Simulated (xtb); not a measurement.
xtb input (GFN1-xTB):

```bash
xtb mol.xyz --gfn 1 --opt tight --chrg 0 --uhf 1
```
mol.xyz:
```
2

Be    -0.00000000    -0.00000000    -0.26948411
H      0.00000000     0.00000000     1.07793645
```

End of the output:

```
         :::::::::::::::::::::::::::::::::::::::::::::::::::::
         ::                     SUMMARY                     ::
         :::::::::::::::::::::::::::::::::::::::::::::::::::::
         :: total energy              -1.231664464508 Eh    ::
         :: gradient norm              0.000435923248 Eh/a0 ::
         :: HOMO-LUMO gap              2.414106989685 eV    ::
         ::.................................................::
         :: SCC energy                -1.240709173046 Eh    ::
         :: -> electrostatic           0.004180836019 Eh    ::
Note: The following floating-point exceptions are signalling: IEEE_DIVIDE_BY_ZERO IEEE_DENORMAL
normal termination of xtb
         :: repulsion energy           0.009174086771 Eh    ::
         :: dispersion energy         -0.000129378233 Eh    ::
         :: halogen bond corr.         0.000000000000 Eh    ::
         :: add. restraining           0.000000000000 Eh    ::
         :: total charge              -0.000000000000 e     ::
         :::::::::::::::::::::::::::::::::::::::::::::::::::::

           -------------------------------------------------
          |                Property Printout                |
           -------------------------------------------------

    * Orbital Energies and Occupations

         #    Occupation            Energy/Eh            Energy/eV
      -------------------------------------------------------------
         1        2.0000           -0.4415194             -12.0144
         2        1.0000           -0.2981549              -8.1132 (HOMO)
         3                         -0.2094381              -5.6991 (LUMO)
         4                         -0.2094381              -5.6991
         5                         -0.0050475              -0.1374
         6                          0.4967444              13.5171
      -------------------------------------------------------------
                  HL-Gap            0.0887168 Eh            2.4141 eV
             Fermi-level           -0.3118168 Eh           -8.4850 eV

  Mulliken/CM5 charges         n(s)   n(p)   n(d)
     1Be    0.19683  0.22539   1.147  0.656  0.000
     2H    -0.19683 -0.22539   1.197  0.000  0.000

Wiberg/Mayer (AO) data.
largest (>0.10) Wiberg bond orders for each atom

 ---------------------------------------------------------------------------
     #   Z sym  total        # sym  WBO       # sym  WBO       # sym  WBO
 ---------------------------------------------------------------------------
     1   4 Be   1.011 --     2 H    1.011
     2   1 H    1.011 --     1 Be   1.011
 ---------------------------------------------------------------------------

Topologies differ in total number of bonds
Writing topology from bond orders to xtbtopo.mol

 dipole moment from electron density (au)
     X       Y       Z
   0.0000  -0.0000  -0.4556  total (Debye):    1.158

           -------------------------------------------------
          |                Geometry Summary                 |
           -------------------------------------------------

      molecular mass/u    :       10.0201238
   center of mass at/Å    :        0.0000000       0.0000000      -0.1140406
  moments of inertia/u·Å² :        0.0000000E+00   0.1526386E+01   0.1526386E+01
rotational constants/cm⁻¹ :             Infinity   0.1104415E+02   0.1104415E+02

 * 1 selected distances

     #   Z          #   Z                                           value/Å
     0   0          0   0                                         0.0000000 (max)

 * 0 distinct bonds (by element types)

   Z      Z             #   av. dist./Å        max./Å        min./Å

optimized geometry written to: xtbopt.xyz

           -------------------------------------------------
          | TOTAL ENERGY               -1.231664464508 Eh   |
          | GRADIENT NORM               0.000435923248 Eh/α |
          | HOMO-LUMO GAP               2.414106989685 eV   |
           -------------------------------------------------

------------------------------------------------------------------------
------------------------------------------------------------------------
 total:
 SCF:
 ANC optimizer:
```
